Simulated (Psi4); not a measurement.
# CH5Al (AlH2Me): UHCTH/407/cc-pVQZ (density fitting)

What is the vertical electron affinity of CH5Al (AlH2Me) at UHCTH/407/cc-pVQZ (density fitting)? 

The results are computed with Psi4 1.11.

1 further run of the same task is left out (it didn't finish).

### Step 1. The system as given

CH5Al: 7 atoms, total charge 0, spin state singlet. As SMILES, `[H][Al]([H])[CH3]`. The shape comes from GFN2-xTB, which is rough for such elements, and wasn't checked as a minimum.

Bond lengths: Al1–C4 1.985 Å, Al1–H2 1.551 Å, Al1–H3 1.551 Å, C4–H5 1.097 Å, C4–H6 1.098 Å, C4–H7 1.098 Å. Angles: Al1–C4–H5 113.2°, Al1–C4–H6 112.2°, Al1–C4–H7 112.2°, H2–Al1–C4 123.8°, H3–Al1–C4 123.7°, H5–C4–H6 106.1°, H5–C4–H7 105.9°, H6–C4–H7 106.7°, H2–Al1–H3 112.5°.

### Step 2. Energy and one-electron properties at UHCTH/407/cc-pVQZ (density fitting)

ch5al.xyz reads:

```xyz
7
CH5Al
Al     0.532240     0.925980    -0.002840
H      2.079610     1.030730     0.039470
H     -0.157080     2.315610    -0.032820
C     -0.456800    -0.794540    -0.002750
H     -0.578610    -1.223840    -1.005100
H     -1.469240    -0.690290     0.408830
H      0.049890    -1.563640     0.595200
```

run.py reads:

```python
import psi4

psi4.set_memory('1600 MB')
psi4.set_num_threads(1)
psi4.core.set_output_file('psi4.out', False)

with open('ch5al.xyz') as f:
    atoms = ''.join(f.readlines()[2:])
molecule = psi4.geometry('0 1\n' + atoms + '')

psi4.set_options({
    'basis': 'cc-pVQZ',
    'reference': 'uks',
    'scf_type': 'df',
})

energy_value, wavefunction = psi4.energy("hcth407", molecule=molecule, return_wfn=True)
psi4.oeprop(wavefunction, "QUADRUPOLE", "MULTIPOLE(3)", "LOWDIN_CHARGES", "MBIS_CHARGES", title="HCTH407")
print(f'hcth407 energy: {energy_value:.10f} Eh')
```

Command:

```
$ python run.py
```

psi4.out:

```text
=> Loading Basis Set <=

    Name: CC-PVQZ
    Role: ORBITAL
    Keyword: BASIS

         ---------------------------------------------------------
                                   SCF
                              UKS Reference
                        1 Threads,   1525 MiB Core
         ---------------------------------------------------------

  ==> Geometry <==

    Molecular point group: c1
    Full point group: C1

    Geometry (in Angstrom), charge = 0, multiplicity = 1:

       Center              X                  Y                   Z               Mass
    ------------   -----------------  -----------------  -----------------  -----------------
         AL           0.332264963576     0.578020080279    -0.000477384423    26.981538530000
         H            1.879634963576     0.682770080279     0.041832615577     1.007825032230
         H           -0.357055036424     1.967650080279    -0.030457384423     1.007825032230
         C           -0.656775036424    -1.142499919721    -0.000387384423    12.000000000000
         H           -0.778585036424    -1.571799919721    -1.002737384423     1.007825032230
         H           -1.669215036424    -1.038249919721     0.411192615577     1.007825032230
         H           -0.150085036424    -1.911599919721     0.597562615577     1.007825032230

  Running in c1 symmetry.

  Rotational constants: A =      2.60789  B =      0.34959  C =      0.32671 [cm^-1]
  Rotational constants: A =  78182.68065  B =  10480.46035  C =   9794.58322 [MHz]
  Nuclear repulsion =   50.267355864409339

  Charge       = 0
  Multiplicity = 1
  Electrons    = 24
  Nalpha       = 12
  Nbeta        = 12

  ==> Algorithm <==

  SCF Algorithm Type is DF.
  DIIS enabled.
  MOM disabled.
  Fractional occupation disabled.
  Guess Type is SAD.
  Energy threshold   = 1.00e-06
  Density threshold  = 1.00e-06
  Integral threshold = 1.00e-12

  ==> Primary Basis <==

  Basis Set: CC-PVQZ
    Blend: CC-PVQZ
    Number of shells: 82
    Number of basis functions: 264
    Number of Cartesian functions: 319
    Spherical Harmonics?: true
    Max angular momentum: 4

  ==> DFT Potential <==

   => LibXC <=

    Version 7.1.2

   => Composite Functional: HCTH407 <=

    HCTH407 GGA Exchange-Correlation Functional

    Deriv               =              1
    GGA                 =           TRUE
    Meta                =          FALSE

    Exchange Hybrid     =          FALSE
    MP2 Hybrid          =          FALSE

   => Exchange-Correlation Functionals <=

    1.0000         HCTH/407

   => LibXC Density Thresholds  <==

    XC_GGA_XC_HCTH_407:  1.00E-14

   => Molecular Quadrature <=

    Radial Scheme          =       TREUTLER
    Pruning Scheme         =           NONE
    Nuclear Scheme         =       TREUTLER

    Blocking Scheme        =         OCTREE
    BS radius alpha        =              1
    Pruning alpha          =              1
    Radial Points          =             75
    Spherical Points       =            302
    Total Points           =         153131
    Total Blocks           =           1196
    Max Points             =            256
    Max Functions          =            258
    Weights Tolerance      =       1.00E-15

   => Loading Basis Set <=

    Name: (CC-PVQZ AUX)
    Role: JKFIT
    Keyword: DF_BASIS_SCF

  ==> Integral Setup <==

  DFHelper Memory: AOs need 0.272 GiB; user supplied 0.272 GiB.
  SCF_SUBTYPE=INCORE selected. In-core MEM_DF algorithm will be used.
  Using in-core AOs.

  ==> MemDFJK: Density-Fitted J/K Matrices <==

    J tasked:                   Yes
    K tasked:                    No
    wK tasked:                   No
    Memory [MiB]:               278
    Algorithm:                 Core
    Schwarz Cutoff:           1E-12
    Mask sparsity (%):       4.4594
    Fitting Condition:        1E-10

   => Auxiliary Basis Set <=

  Basis Set: (CC-PVQZ AUX)
    Blend: CC-PVQZ-JKFIT
    Number of shells: 133
    Number of basis functions: 509
    Number of Cartesian functions: 663
    Spherical Harmonics?: true
    Max angular momentum: 5

  Cached 50.0% of DFT collocation blocks in 0.449 [GiB].

  Minimum eigenvalue in the overlap matrix is 6.8031941596E-05.
  Reciprocal condition number of the overlap matrix is 7.9930245682E-06.
    Using symmetric orthogonalization.

  ==> Pre-Iterations <==

  SCF Guess: Superposition of Atomic Densities via on-the-fly atomic UHF (no occupation information).

   -------------------------
    Irrep   Nso     Nmo
   -------------------------
     A        264     264
   -------------------------
    Total     264     264
   -------------------------

  ==> Iterations <==

                           Total Energy        Delta E     RMS |[F,P]|

   @DF-UKS iter SAD:  -282.93696482342085   -2.82937e+02   0.00000e+00
   @DF-UKS iter   1:  -283.16601059470463   -2.29046e-01   3.42255e-03 ADIIS/DIIS
   @DF-UKS iter   2:  -282.52203682798182    6.43974e-01   4.50233e-03 ADIIS/DIIS
   @DF-UKS iter   3:  -283.56892035651350   -1.04688e+00   6.12200e-04 ADIIS/DIIS
   @DF-UKS iter   4:  -283.58860824783432   -1.96879e-02   1.40549e-04 ADIIS/DIIS
   @DF-UKS iter   5:  -283.58999487015285   -1.38662e-03   1.77803e-05 DIIS
   @DF-UKS iter   6:  -283.59001260174000   -1.77316e-05   3.09664e-06 DIIS
   @DF-UKS iter   7:  -283.59001294660197   -3.44862e-07   1.16070e-06 DIIS
   @DF-UKS iter   8:  -283.59001301202545   -6.54235e-08   2.30565e-07 DIIS
  Energy and wave function converged.

  ==> Post-Iterations <==

   Electrons on quadrature grid:
      Nalpha   =   11.9999941810 ; deviation = -5.819e-06
      Nbeta    =   11.9999941810 ; deviation = -5.819e-06
      Ntotal   =   23.9999883619 ; deviation = -1.164e-05

   @Spin Contamination Metric:  -1.065814104E-13
   @S^2 Expected:                0.000000000E+00
   @S^2 Observed:               -1.065814104E-13
   @S   Expected:                0.000000000E+00
   @S   Observed:                0.000000000E+00

    Orbital Energies [Eh]
    ---------------------

    Alpha Occupied:

       1A    -55.337723     2A     -9.873364     3A     -3.969592
       4A     -2.579704     5A     -2.568211     6A     -2.566919
       7A     -0.623425     8A     -0.365262     9A     -0.356654
      10A     -0.356200    11A     -0.260600    12A     -0.260092

    Alpha Virtual:

      13A     -0.078597    14A     -0.022409    15A      0.025757
      16A      0.033005    17A      0.034758    18A      0.053108
      19A      0.058977    20A      0.066320    21A      0.078609
      22A      0.103223    23A      0.108984    24A      0.113502
      25A      0.127195    26A      0.165696    27A      0.194669
      28A      0.197637    29A      0.232396    30A      0.241937
      31A      0.262479    32A      0.303706    33A      0.316305
      34A      0.331883    35A      0.333899    36A      0.356897
      37A      0.407162    38A      0.412917    39A      0.418709
      40A      0.421037    41A      0.457782    42A      0.463715
[... 70 lines of this table left out ...]
     253A      9.859519   254A      9.869071   255A     10.040179
     256A     10.122226   257A     10.132226   258A     10.307831
     259A     10.780116   260A     12.133121   261A     12.145893
     262A     12.283989   263A     12.703753   264A     25.232195

    Beta Occupied:

       1A    -55.337723     2A     -9.873364     3A     -3.969592
       4A     -2.579704     5A     -2.568211     6A     -2.566919
       7A     -0.623425     8A     -0.365262     9A     -0.356654
      10A     -0.356200    11A     -0.260600    12A     -0.260092

    Beta Virtual:

      13A     -0.078597    14A     -0.022409    15A      0.025757
      16A      0.033005    17A      0.034758    18A      0.053108
      19A      0.058977    20A      0.066320    21A      0.078609
      22A      0.103223    23A      0.108984    24A      0.113502
      25A      0.127195    26A      0.165696    27A      0.194669
      28A      0.197637    29A      0.232396    30A      0.241937
      31A      0.262479    32A      0.303706    33A      0.316305
      34A      0.331883    35A      0.333899    36A      0.356897
      37A      0.407162    38A      0.412917    39A      0.418709
      40A      0.421037    41A      0.457782    42A      0.463715
[... 70 lines of this table left out ...]
     253A      9.859519   254A      9.869071   255A     10.040179
     256A     10.122226   257A     10.132226   258A     10.307831
     259A     10.780116   260A     12.133121   261A     12.145893
     262A     12.283989   263A     12.703753   264A     25.232195

    Final Occupation by Irrep:
              A
    DOCC [    12 ]
    SOCC [     0 ]
    NA   [    12 ]
    NB   [    12 ]

  @DF-UKS Final Energy:  -283.59001301202545

   => Energetics <=

    Nuclear Repulsion Energy =             50.2673558644093390
    One-Electron Energy =                -491.3051125899886529
    Two-Electron Energy =                 183.4467465848586585
    DFT Exchange-Correlation Energy =     -25.9990028713048389
    Empirical Dispersion Energy =           0.0000000000000000
    VV10 Nonlocal Energy =                  0.0000000000000000
    Total Energy =                       -283.5900130120254516

  UHF NO Occupations:
  HONO-2 :   10  A 2.0000000
  HONO-1 :   11  A 2.0000000
  HONO-0 :   12  A 2.0000000
  LUNO+0 :   13  A 0.0000000
  LUNO+1 :   14  A 0.0000000
  LUNO+2 :   15  A 0.0000000
  LUNO+3 :   16  A 0.0000000

Computation Completed

Properties will be evaluated at   0.000000,   0.000000,   0.000000 [a0]

Properties computed using the SCF density matrix

 Multipole Moments:

 ------------------------------------------------------------------------------------
     Multipole            Electronic (a.u.)      Nuclear  (a.u.)        Total (a.u.)
 ------------------------------------------------------------------------------------

 L = 1.  Multiply by 2.5417464519 to convert [e a0] to [Debye]
 Dipole X            :          1.1492582           -1.3162148           -0.1669566
 Dipole Y            :          1.9988640           -2.2902877           -0.2914237
 Dipole Z            :         -0.0216622            0.0167482           -0.0049140
 Magnitude           :                                                    0.3358965

 ------------------------------------------------------------------------------------

	total time  =         17 seconds =       0.28 minutes

Properties will be evaluated at   0.000000,   0.000000,   0.000000 [a0]

Properties computed using the HCTH407 density matrix

 Multipole Moments:

 ------------------------------------------------------------------------------------
     Multipole            Electronic (a.u.)      Nuclear  (a.u.)        Total (a.u.)
 ------------------------------------------------------------------------------------

 L = 1.  Multiply by 2.5417464519 to convert [e a0] to [Debye]
 Dipole X            :          1.1492582           -1.3162148           -0.1669566
 Dipole Y            :          1.9988640           -2.2902877           -0.2914237
 Dipole Z            :         -0.0216622            0.0167482           -0.0049140
 Magnitude           :                                                    0.3358965

 L = 2.  Multiply by 1.3450342976 to convert [e a0^2] to [Debye ang]
 Quadrupole XX       :        -58.1389792           39.6346617          -18.5043175
 Quadrupole XY       :        -38.8605093           38.6512852           -0.2092241
 Quadrupole XZ       :         -0.4422718            0.3343650           -0.1079068
 Quadrupole YY       :       -103.4177115           84.6906026          -18.7271089
 Quadrupole YZ       :          0.1701578           -0.0907690            0.0793889
 Quadrupole ZZ       :        -19.1211595            5.4791712          -13.6419884
 Traceless XX        :          2.0869709           -3.6334834           -1.5465126
 Traceless YY        :        -43.1917614           41.4224574           -1.7693040
 Traceless ZZ        :         41.1047906          -37.7889740            3.3158165

 L = 3.  Multiply by 0.7117614979 to convert [e a0^3] to [Debye ang^2]
 Octupole XXX        :        -12.5758350            1.6606446          -10.9151905
 Octupole XXY        :         19.4517546          -22.6270684           -3.1753138
 Octupole XXZ        :         -4.5115408            4.6801639            0.1686231
 Octupole XYY        :         60.4624915          -57.2129277            3.2495638
 Octupole XYZ        :          1.2714922           -1.8282371           -0.5567448
 Octupole XZZ        :          8.6280735           -7.5292337            1.0988398
 Octupole YYY        :         61.0143562          -70.7817676           -9.7674114
 Octupole YYZ        :         -0.0987463            0.3106127            0.2118663
 Octupole YZZ        :         17.9065942          -16.4358314            1.4707628
 Octupole ZZZ        :          4.2104615           -4.8944807           -0.6840192

 ------------------------------------------------------------------------------------

 Multipole Moments:

 ------------------------------------------------------------------------------------
     Multipole            Electronic (a.u.)      Nuclear  (a.u.)        Total (a.u.)
 ------------------------------------------------------------------------------------

 L = 1.  Multiply by 2.5417464519 to convert [e a0] to [Debye]
 Dipole X            :          1.1492582           -1.3162148           -0.1669566
 Dipole Y            :          1.9988640           -2.2902877           -0.2914237
 Dipole Z            :         -0.0216622            0.0167482           -0.0049140
 Magnitude           :                                                    0.3358965

 L = 2.  Multiply by 1.3450342976 to convert [e a0^2] to [Debye ang]
 Quadrupole XX       :        -58.1389792           39.6346617          -18.5043175
 Quadrupole XY       :        -38.8605093           38.6512852           -0.2092241
 Quadrupole XZ       :         -0.4422718            0.3343650           -0.1079068
 Quadrupole YY       :       -103.4177115           84.6906026          -18.7271089
 Quadrupole YZ       :          0.1701578           -0.0907690            0.0793889
 Quadrupole ZZ       :        -19.1211595            5.4791712          -13.6419884
 Traceless XX        :          2.0869709           -3.6334834           -1.5465126
 Traceless YY        :        -43.1917614           41.4224574           -1.7693040
 Traceless ZZ        :         41.1047906          -37.7889740            3.3158165

 ------------------------------------------------------------------------------------
  Lowdin Charges: (a.u.)
   Center  Symbol    Alpha    Beta     Spin     Total
       1    AL     6.38555  6.38555  0.00000  0.22890
       2     H     0.56753  0.56753 -0.00000 -0.13506
       3     H     0.56751  0.56751  0.00000 -0.13502
       4     C     2.84333  2.84333 -0.00000  0.31333
       5     H     0.54539  0.54539  0.00000 -0.09077
       6     H     0.54543  0.54543  0.00000 -0.09086
       7     H     0.54526  0.54526  0.00000 -0.09052

  Total alpha = 12.00000, Total beta = 12.00000, Total charge = -0.00000
  ==> Computing MBIS Charges <==

  Electron Count from Grid (Expected Number): 23.99999 (24.00000)
  Difference: -0.00001

  MBIS Charges: (a.u.)
   Center  Symbol  Z      Pop.       Charge
      1      AL   13   11.517979    1.482021
      2       H    1    1.487427   -0.487427
      3       H    1    1.487349   -0.487349
      4       C    6    7.268703   -1.268703
      5       H    1    0.743830    0.256170
      6       H    1    0.747469    0.252531
      7       H    1    0.747235    0.252765

  MBIS Dipoles: [e a0]
   Center  Symbol  Z        X           Y           Z
      1      AL   13   -0.018154   -0.029634    0.004867
      2       H    1    0.206284    0.027481    0.005820
      3       H    1   -0.080215    0.192007   -0.003440
      4       C    6   -0.109254   -0.188658    0.002099
      5       H    1   -0.006248   -0.016156   -0.023708
      6       H    1   -0.027427   -0.000827    0.009794
      7       H    1    0.010542   -0.023137    0.014295

  MBIS Quadrupoles: [e a0^2]
   Center  Symbol  Z      XX        XY        XZ        YY        YZ        ZZ
      1      AL   13   -4.8584   -0.0087   -0.0189   -4.8718    0.0025   -4.2266
      2       H    1   -1.4025    0.0143    0.0021   -1.4888    0.0015   -1.4882
      3       H    1   -1.4797   -0.0308    0.0015   -1.4118   -0.0011   -1.4873
      4       C    6   -6.9414   -0.1542    0.0039   -7.1162    0.0091   -6.7976
      5       H    1   -0.3832   -0.0077   -0.0009   -0.3939   -0.0058   -0.3994
      6       H    1   -0.4027   -0.0042    0.0079   -0.3926   -0.0017   -0.3837
      7       H    1   -0.3897    0.0003   -0.0067   -0.4026    0.0079   -0.3879

  MBIS Octupoles: [e a0^3]
   Center  Symbol  Z      XXX       XXY       XXZ       XYY       XYZ       XZZ       YYY       YYZ       YZZ       ZZZ
      1      AL   13   -0.1900   -0.0525   -0.0391    0.0962    0.0288   -0.1238   -0.1341   -0.0078   -0.1603    0.1182
      2       H    1    0.3151    0.0025    0.0047    0.1584   -0.0018    0.0953    0.0460   -0.0004    0.0217    0.0109
      3       H    1   -0.1853    0.1190   -0.0069   -0.0084   -0.0024   -0.0306    0.3156   -0.0022    0.0915   -0.0011
      4       C    6   -0.1032   -0.3428   -0.4505   -0.3573    0.2619   -0.1048   -0.8343   -0.1290    0.2248    0.6257
      5       H    1    0.0015   -0.0054   -0.0037   -0.0104    0.0030   -0.0008   -0.0139   -0.0007    0.0018    0.0031
      6       H    1    0.0003   -0.0028   -0.0033   -0.0097    0.0021   -0.0003   -0.0124   -0.0018    0.0049    0.0049
      7       H    1    0.0029   -0.0061   -0.0042   -0.0090    0.0015    0.0014   -0.0118   -0.0010    0.0034    0.0054

  MBIS Radial Moments:
   Center  Symbol  Z      [a0^2]      [a0^3]      [a0^4]
      1      AL   13   13.956837   37.437875   136.292835
      2       H    1    4.379505   10.755519   31.696189
      3       H    1    4.378770   10.752777   31.684610
      4       C    6   20.855192   56.377196   183.676341
      5       H    1    1.176478    2.117223    4.575669
      6       H    1    1.178914    2.119976    4.582186
      7       H    1    1.180170    2.123558    4.592129

  MBIS Valence Widths: [a0]
   Center  Symbol  Z     Width
      1      AL   13    0.671617
      2       H    1    0.497888
      3       H    1    0.497863
      4       C    6    0.561643
      5       H    1    0.365349
      6       H    1    0.364824
      7       H    1    0.365069

  MBIS Valence Charges: (a.u.)
   Center  Symbol  Z     Charge
      1      AL   13   -2.001709
      2       H    1   -1.487427
      3       H    1   -1.487349
      4       C    6   -5.609171
      5       H    1   -0.743830
      6       H    1   -0.747469
      7       H    1   -0.747235
```

Standard output:

```text
hcth407 energy: -283.5900130120 Eh
```

Wall time 23 s (1 thread of Intel Xeon 6975P-C (Granite Rapids), shared host); peak memory 1 GiB.

Atomic charges (e):

```
atom  Löwdin    MBIS
 Al1  +0.229  +1.482
  H2  -0.135  -0.487
  H3  -0.135  -0.487
  C4  +0.313  -1.269
  H5  -0.091  +0.256
  H6  -0.091  +0.253
  H7  -0.091  +0.253
```

[end of part 1 of 2]
